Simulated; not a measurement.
Job for the program: R-r2SCAN/def2-TZVPPD on NH3 (SMILES N) with ghost functions. Files ending in .json are basis or fitting sets from the Basis Set Exchange.

Input:
```yaml
crystal:
  periodic: [false, false, false]
  atoms:
    - {symbol: N, position_ang: [0.40224509, 0.43593134, 3.69128034]}
    - {symbol: H, position_ang: [0.30297165, 1.42922344, 3.87080775]}
    - {symbol: H, position_ang: [-0.31100941, -0.04698632, 4.22675583]}
    - {symbol: H, position_ang: [1.30128690, 0.15267045, 4.06764625]}
basis:
  gaussian:
    orbitals: def2-TZVPPD.json
    ghost_atoms:
      - {symbol: O, position_ang: [-0.00238246, -0.57182165, -1.19766515]}
      - {symbol: B, position_ang: [-0.15521205, -0.19618015, 0.11023842]}
      - {symbol: O, position_ang: [-1.36114706, 0.38326404, 0.47839581]}
      - {symbol: O, position_ang: [0.87793735, -0.41176198, 0.96646611]}
      - {symbol: H, position_ang: [-0.78684169, -0.37711461, -1.71828124]}
      - {symbol: H, position_ang: [-1.39826234, 0.62138552, 1.40847667]}
      - {symbol: H, position_ang: [0.69823798, -0.11936347, 1.88130217]}
hamiltonian:
  xc: {name: r2SCAN}
scf: {lower_state_search: off}
```

The log:

```
WARN dft: RAYON_NUM_THREADS=1 ignored (pool sized by the plan → 1); use --threads N
Functional definition: r2SCAN
these checks for a lower state are left out or cut short: stability, starts, cluster_reference, orbital_swaps, neighbouring_geometries, increment
integrals: 0.22 GiB planned
1199 factors; their error is unknown
mean field: 1.63 GiB planned
mean field evaluation 1: about -1532.0111 eV, gradient 6.1e1 eV
mean field evaluation 2: about -1518.1014 eV, gradient 9.3e1 eV
mean field evaluation 4: about -1538.8091 eV, gradient 1.0e0 eV
mean field evaluation 8: about -1538.8045 eV, gradient 2.7e-1 eV
mean field evaluation 16: about -1538.8046 eV, gradient 1.6e-6 eV
mean field -1538.80458593 eV, -56.5500254938 hartree, gradient 1.6e-6 eV, S^2 0.000000; 0 other end points of the search recorded, 0 dependent functions left out
reference -1538.80459916 eV, -56.5500259800 hartree; 5, 5 occupied and 291, 291 virtual orbitals, 1199 factors
Total energy: -1538.80459916 eV, -56.5500259800 hartree
Checks for a lower state left out: stability, starts, cluster_reference, orbital_swaps, neighbouring_geometries, increment
```

The run converged.

Cost: very roughly 3 core-seconds.
